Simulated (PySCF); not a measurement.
# Ga–PH–Ga, singlet: reading a ladder of total energies

Geometry: a PBE0/def2-TZVP stationary point for this spin, not checked as a minimum.

```
atom    x (Å)    y (Å)    z (Å)
  Ga   0.0077  -0.2332   2.0334
   P  -0.0789   1.0178   0.0000
  Ga   0.0077  -0.2332  -2.0334
   H   1.3551   0.9819   0.0000
```

Basis cc-pVDZ; PySCF 2.14.0. Only valence electrons are correlated (noble-gas cores and the filled d shells of p-block atoms frozen), which leaves 12 electrons in 44 orbitals. Prefix R: restricted or restricted open-shell reference. No spin–orbit coupling is included, and no scalar relativity.

Full CI isn't at hand for all of this; RCCSDT(Q) serves as the reference, and is uncertain by about the last step of the cluster series.

| level | total energy (hartree) |
| --- | --- |
| RHF | -4187.770672 |
| RMP2 | -4187.980524 |
| RCCSD | -4188.018951 |
| RCCSD(T) | -4188.029113 |
| RCCSDT | -4188.030362 |
| RCCSDT(Q) | -4188.031281 |

**Question.** What is the correlation energy at RCCSDT(Q), and what share of it do RMP2 and RCCSDT recover?

**Answer.** E(corr) = -4188.031281 − (-4187.770672) = -0.260609 hartree = -7.092 eV. RMP2: -0.209852 / -0.260609 = 80.52 %. RCCSDT: -0.259690 / -0.260609 = 99.65 %.

**Question.** By how many kcal/mol does RCCSD(T) miss RCCSDT(Q) (1 hartree = 627.509 kcal/mol), and which steps make up the rest?

**Answer.** -4188.029113 − (-4188.031281) = 0.002168 hartree = 1.36 kcal/mol. Steps: RCCSDT − RCCSD(T) = -0.78, RCCSDT(Q) − RCCSDT = -0.58 kcal/mol. Differences between like states or geometries often cancel part of this.

Timing: 32 timed runs behind this (inputs of 4 atoms) took 3.5 s to 12 min of wall time each (median 18 s), on one thread of Arm Neoverse V1. Of these: CCSD(T)/cc-pVDZ (5 runs), 3.5 to 11 s each; CCSDT(Q)/cc-pVDZ, 4 min; CCSDT/cc-pVDZ, 12 min. Each time covers all that its run computed. The hosts were shared with other jobs.
